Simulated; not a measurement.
# Relaxing TaW

All numbers below come from DFT r2SCAN, scalar-relativistic, plane waves, PAW. Cutoff 500 eV, Γ-centred k mesh, Gaussian smearing, no spin polarisation in the final step.

TaW was placed on the sites of a reported BeAu cell (P2_13, No. 198), with Ta in place of Be, W in place of Au, at a guessed volume.

```
CELL_PARAMETERS angstrom
5.10381 0.00000 0.00000
0.00000 5.10381 0.00000
0.00000 0.00000 5.10381
ATOMIC_POSITIONS crystal
Ta 0.84400 0.84400 0.84400
Ta 0.65600 0.15600 0.34400
Ta 0.34400 0.65600 0.15600
Ta 0.15600 0.34400 0.65600
W 0.15000 0.15000 0.15000
W 0.35000 0.85000 0.65000
W 0.65000 0.35000 0.85000
W 0.85000 0.65000 0.35000
```

Cell and atoms relax at zero pressure; the relaxation can't lower the symmetry of the start. After a coarse first stage the cell is made exact in the group found at 0.06 Å.

The zero of energy is the elements' standard structures at the same level; no fitted shifts are applied.

Question: Describe the relaxed structure.

Answer: It keeps P2_13 (No. 198). The result has the FeSi (B20) structure. Conventional cell: a = 5.186 Å. Ta has 7 W at 2.73–2.79 Å and 6 Ta at 3.20 Å; W is coordinated by 7 Ta at 2.73–2.79 Å and 6 W at 3.20 Å.

```cif
data_structure
_symmetry_space_group_name_H-M 'P2_13'
_symmetry_Int_Tables_number 198
_cell_length_a 5.1857
_cell_length_b 5.1857
_cell_length_c 5.1857
_cell_angle_alpha 90.000
_cell_angle_beta 90.000
_cell_angle_gamma 90.000
_cell_volume 139.45
loop_
_atom_site_label
_atom_site_type_symbol
_atom_site_symmetry_multiplicity
_atom_site_Wyckoff_symbol
_atom_site_fract_x
_atom_site_fract_y
_atom_site_fract_z
_atom_site_occupancy
Ta1 Ta 4 a 0.84778 0.84778 0.84778 1
W1 W 4 a 0.15192 0.15192 0.15192 1
```

Question: What are its volume, energy, density and gap?

Answer: The volume per atom is 17.43 Å³ and the density is 17.38 g/cm³. The energy over the elements is 0.43 eV/atom. The gap on the 8×8×8 mesh is 0 eV (a metal).

The final run used a 8×8×8 mesh on its 8-atom cell and 0.10 eV smearing. The k mesh leaves about 4 meV/atom of noise in metals. Spin–orbit coupling is left out. Symmetry constrained the relaxation, so the result can be a saddle point. The steps took roughly 7 core-minutes in all.